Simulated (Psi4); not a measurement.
# AlBH4O (SMILES B[O][AlH2]) at wB97X/6-311+G(d,p)

Aim: the vertical ionisation energy of AlBH4O at wB97X/6-311+G**, from 2 runs. 

The calculation is run with Psi4 1.11.

1 further run of the same task is left out (set aside as unsound or not needed).

## (1) The system as given

AlBH4O: 7 atoms, total charge 0, spin state singlet. As SMILES, `B[O][AlH2]`. Geometry: a GFN2-xTB relaxation, a rough one for these elements and not checked as a minimum.

Bond lengths: B1–O2 1.337 Å, O2–Al3 1.663 Å, B1–H4 1.177 Å, B1–H5 1.177 Å, Al3–H6 1.534 Å, Al3–H7 1.534 Å. Angles: B1–O2–Al3 179.9°, O2–B1–H4 119.6°, O2–B1–H5 119.5°, O2–Al3–H6 118.9°, O2–Al3–H7 118.9°, H4–B1–H5 120.9°, H6–Al3–H7 122.3°.

## (2) Energy and forces at wB97X/6-311+G(d,p)

Input file albh4o.in:

```
memory 1600 mb

molecule {
  0 1
  B     -1.239790     0.460500    -0.755050
  O     -0.151010     0.055000    -0.092790
  Al     1.203290    -0.447170     0.732080
  H     -1.722060    -0.243360    -1.565440
  H     -1.702020     1.516540    -0.519180
  H      1.819640     0.486770     1.781480
  H      1.791950    -1.828280     0.418900
  symmetry c1
  no_reorient
  no_com
}

set puream true
set e_convergence 1e-09
set d_convergence 1e-08
set scf_type pk
set dft_radial_points 99
set dft_spherical_points 590

gradient('wb97x/6-311+G**')
```

Started as:

```sh
$ psi4 -i albh4o.in -o albh4o.out -n 1
```

albh4o.out:

```text
[...]
  Running in c1 symmetry.
[...]
  Nuclear repulsion =   86.754310919700984
[...]
  Multiplicity = 1
[...]
  Nalpha       = 15
  Nbeta        = 15
[...]
    Number of basis functions: 98
[...]
   @RKS iter   1:  -344.78947748070590   -9.34710e-01   7.38372e-03 DIIS/ADIIS
[...]
   @RKS iter  10:  -344.96557998720402   -1.04592e-11   9.43552e-09 DIIS
[...]
    Orbital Energies [Eh]
    ---------------------
    Doubly Occupied:
       1A    -56.044532     2A    -19.189859     3A     -6.854647
       4A     -4.248703     5A     -2.803768     6A     -2.797272
       7A     -2.794002     8A     -1.122518     9A     -0.675754
      10A     -0.546540    11A     -0.528542    12A     -0.492266
      13A     -0.491726    14A     -0.422426    15A     -0.372463
[...]
  @RKS Final Energy:  -344.96557998720402
   => Energetics <=
    Nuclear Repulsion Energy =             86.7543109197009841
    One-Electron Energy =                -648.6119346436539672
    Two-Electron Energy =                 240.7686507752138141
    DFT Exchange-Correlation Energy =     -23.8766070384648472
    Empirical Dispersion Energy =           0.0000000000000000
    VV10 Nonlocal Energy =                  0.0000000000000000
    Total Energy =                       -344.9655799872040234
[...]
 Multipole Moments:
 ------------------------------------------------------------------------------------
     Multipole            Electronic (a.u.)      Nuclear  (a.u.)        Total (a.u.)
 ------------------------------------------------------------------------------------
 L = 1.  Multiply by 2.5417464519 to convert [e a0] to [Debye]
 Dipole X            :        -15.6371084           15.9176356            0.2805272
 Dipole Y            :          5.8279784           -5.9319259           -0.1039475
 Dipole Z            :         -9.4970884            9.6663838            0.1692953
 Magnitude           :                                                    0.3437462
[...]
  -Total Gradient:
     Atom            X                  Y                   Z
    ------   -----------------  -----------------  -----------------
       1       -0.002026070486     0.000734223670    -0.001223738697
       2        0.012215057010    -0.004468434271     0.007497490707
       3       -0.011898049763     0.004325863968    -0.007373228879
       4        0.005496518786     0.007890159481     0.009164670682
       5        0.005344833480    -0.011949762093    -0.002597190557
       6       -0.004524789934    -0.008355186533    -0.008527897994
       7       -0.004311497158     0.011713898011     0.003240613873
[...]
```

It took 17 s on 1 thread of Intel Xeon 6975P-C (Granite Rapids), shared host; peak memory 0.93 GiB.

## (3) The doublet cation at the same level

Input file albh4o.xyz:

```xyz
7
AlBH4O
B     -1.239790     0.460500    -0.755050
O     -0.151010     0.055000    -0.092790
Al     1.203290    -0.447170     0.732080
H     -1.722060    -0.243360    -1.565440
H     -1.702020     1.516540    -0.519180
H      1.819640     0.486770     1.781480
H      1.791950    -1.828280     0.418900
```

Input file run.py:

```python
import psi4

psi4.set_memory('1600 MB')
psi4.set_num_threads(1)
psi4.set_output_file('run.log', False)

with open('albh4o.xyz') as f:
    atoms = ''.join(f.readlines()[2:])
geom = psi4.geometry('1 2\n' + atoms + 'symmetry c1')

psi4.set_options({
    'reference': 'uks',
    'puream': True,
    'e_convergence': 1e-09,
    'd_convergence': 1e-08,
    'scf_type': 'pk',
    'dft_radial_points': 99,
    'dft_spherical_points': 590,
    'maxiter': 200,
})

E, wfn = psi4.gradient("wb97x/6-311+G**", molecule=geom, return_wfn=True)
print('gradient / Eh bohr^-1')
print(E.np.round(6))
print(f'energy = {wfn.energy():.10f} Eh')
```

Started as:

```sh
$ python run.py
```

run.log:

```text
[...]
  Running in c1 symmetry.
[...]
  Nuclear repulsion =   86.754310919700998
[...]
  Multiplicity = 2
[...]
  Nalpha       = 15
  Nbeta        = 14
[...]
    Number of basis functions: 98
[...]
   @UKS iter   1:  -344.38825482160343   -5.33490e-01   6.97790e-03 ADIIS/DIIS
[...]
   @UKS iter  15:  -344.58786307141526   -7.61702e-12   8.60279e-09 DIIS
[...]
   @S^2 Observed:                7.592903912E-01
[...]
    Orbital Energies [Eh]
    ---------------------
    Alpha Occupied:
       1A    -56.266932     2A    -19.513821     3A     -7.122886
       4A     -4.472216     5A     -3.026063     6A     -3.022064
       7A     -3.016835     8A     -1.431445     9A     -0.960702
      10A     -0.833356    11A     -0.812203    12A     -0.781687
      13A     -0.712663    14A     -0.680835    15A     -0.623347
    Alpha Virtual:
      16A     -0.176373    17A     -0.144640    18A     -0.113414
      19A     -0.060922    20A     -0.053389    21A     -0.050668
      22A     -0.043912    23A     -0.029075    24A     -0.020638
      25A     -0.011663    26A     -0.008754    27A      0.019432
[...]
  @UKS Final Energy:  -344.58786307141526
   => Energetics <=
    Nuclear Repulsion Energy =             86.7543109197009983
    One-Electron Energy =                -641.0663165290486631
    Two-Electron Energy =                 233.4279012617044486
    DFT Exchange-Correlation Energy =     -23.7037587237720189
    Empirical Dispersion Energy =           0.0000000000000000
    VV10 Nonlocal Energy =                  0.0000000000000000
    Total Energy =                       -344.5878630714152564
[...]
 Multipole Moments:
 ------------------------------------------------------------------------------------
     Multipole            Electronic (a.u.)      Nuclear  (a.u.)        Total (a.u.)
 ------------------------------------------------------------------------------------
 L = 1.  Multiply by 2.5417464519 to convert [e a0] to [Debye]
 Dipole X            :         -0.2091474           -0.2943533           -0.5035008
 Dipole Y            :          0.0769382            0.1114919            0.1884302
 Dipole Z            :         -0.1308793           -0.1760965           -0.3069758
 Magnitude           :                                                    0.6190744
[...]
  -Total Gradient:
     Atom            X                  Y                   Z
    ------   -----------------  -----------------  -----------------
       1       -0.031243508668     0.011690572803    -0.018961901971
       2        0.061642564656    -0.022914269726     0.037525939408
       3       -0.047032867465     0.017401718193    -0.028714890148
       4        0.007758914161     0.009743652742     0.012085913109
       5        0.007497804142    -0.015477062970    -0.002843669491
       6        0.000684351926    -0.012810585616    -0.006850471862
       7        0.000921978459     0.012280338481     0.007898460166
[...]
```

Standard output:

```text
gradient / Eh bohr^-1
[[-0.031244  0.011691 -0.018962]
 [ 0.061643 -0.022914  0.037526]
 [-0.047033  0.017402 -0.028715]
 [ 0.007759  0.009744  0.012086]
 [ 0.007498 -0.015477 -0.002844]
 [ 0.000684 -0.012811 -0.00685 ]
 [ 0.000922  0.01228   0.007898]]
energy = -344.5878630714 Eh
```

Run time: 30 s. Hardware: 1 thread of Intel Xeon 6975P-C (Granite Rapids), shared host; peak memory 0.93 GiB.

## (4) Results

At wB97X/6-311+G**:

| quantity | value |
| --- | --- |
| singlet AlBH4O: total energy | -344.96558 Eh |
| singlet AlBH4O: dipole moment | 0.87 D |
| singlet AlBH4O: HOMO energy | -10.14 eV |
| singlet AlBH4O: LUMO energy | 0.39 eV |
| singlet AlBH4O: HOMO–LUMO gap | 10.53 eV |
| singlet AlBH4O: largest force on an atom | 0.772 eV/Å |
| doublet cation: total energy | -344.58786 Eh |
| doublet cation: HOMO energy (highest over α and β) | -16.27 eV |
| doublet cation: LUMO energy (lowest over α and β) | -10.44 eV |
| doublet cation: ⟨S²⟩ | 0.759 |
| doublet cation: largest force on an atom | 3.894 eV/Å |
| vertical ionisation energy (to the doublet cation) | 10.278 eV |

In words: Removing an electron at fixed nuclei costs 10.28 eV (992 kJ/mol). The largest force (singlet AlBH4O) is 0.77 eV/Å: the shape isn't a stationary point for this species at this level. −ε(HOMO) before ionisation, 10.14 eV, is 0.14 eV below this ionisation energy.
